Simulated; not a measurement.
The input, for the program:

```yaml
crystal:
  periodic: [false, false, false]
  atoms:
    - {symbol: Al, position_ang: [-0.092332, 0.056338, -0.130060]}
    - {symbol: H, position_ang: [0.416257, 0.057993, 1.988480]}
    - {symbol: H, position_ang: [-0.349531, 0.047285, 1.959097]}
    - {symbol: H, position_ang: [0.700836, 1.439501, -0.186089]}
    - {symbol: H, position_ang: [1.704079, -3.052889, -0.279908]}
basis:
  gaussian: {orbitals: def2-SVPD}
magnetization: {spin_polarized: false, initial_magnetization: 1}
hamiltonian: {xc: {name: PBE0}}
correlation: {method: ccsd_t, electrons: all}
```

```sh
$ dft run in.yaml --threads 1 --pin off --events-out ev --progress --plain --max-ram 2393MiB
```

Log:

```
529 factors; integrals over basis functions are off by at most 1.5e-3 eV
mean field evaluation 1: about -6648.1006 eV, gradient 1.4e1 eV
mean field evaluation 2: about -6648.1029 eV, gradient 1.4e1 eV
mean field evaluation 4: about -6650.4652 eV, gradient 4.7e0 eV
mean field evaluation 8: about -6647.8862 eV, gradient 1.1e1 eV
mean field evaluation 16: about -6651.3436 eV, gradient 1.4e-2 eV
mean field evaluation 32: about -6632.1243 eV, gradient 1.9e1 eV
mean field -6651.34363454 eV, -244.4323701267 hartree, gradient 2.2e-6 eV, S^2 0.750000; 1 other end points of the search recorded, 0 dependent functions left out
mean field evaluation 64: about -6638.5972 eV, gradient 2.6e-2 eV
reference -6638.99965322 eV, -243.9787371802 hartree; 9, 8 occupied and 47, 48 virtual orbitals, 529 factors
second order -2.70115574 eV of doubles, -0.11654647 eV of singles
cycle   1  -3.30408097 eV  change   -4.9e-1 eV  update   6.6e-2
cycle   2  -3.53662566 eV  change   -2.3e-1 eV  update   2.9e-2
cycle   3  -3.54745960 eV  change   -1.1e-2 eV  update   9.9e-3
cycle   4  -3.54972216 eV  change   -2.3e-3 eV  update   5.0e-3
cycle   5  -3.54990410 eV  change   -1.8e-4 eV  update   3.2e-3
cycle   6  -3.54973009 eV  change    1.7e-4 eV  update   2.3e-3
cycle   7  -3.55113415 eV  change   -1.4e-3 eV  update   1.6e-3
cycle   8  -3.55161142 eV  change   -4.8e-4 eV  update   9.5e-4
cycle   9  -3.55136029 eV  change    2.5e-4 eV  update   5.5e-4
cycle  10  -3.55150943 eV  change   -1.5e-4 eV  update   3.9e-4
cycle  11  -3.55165560 eV  change   -1.5e-4 eV  update   2.9e-4
cycle  12  -3.55173486 eV  change   -7.9e-5 eV  update   1.8e-4
cycle  13  -3.55169250 eV  change    4.2e-5 eV  update   8.7e-5
cycle  14  -3.55164186 eV  change    5.1e-5 eV  update   4.3e-5
cycle  15  -3.55163558 eV  change    6.3e-6 eV  update   2.5e-5
cycle  16  -3.55164556 eV  change   -1.0e-5 eV  update   1.3e-5
perturbative correction -0.06812992 eV, -0.0025037285 hartree
Total energy: -6642.61942870 eV, -244.1117614757 hartree
```

Ran on 1 thread of Arm Neoverse V2, shared host: 6 s wall, 0.23 GiB peak host memory.
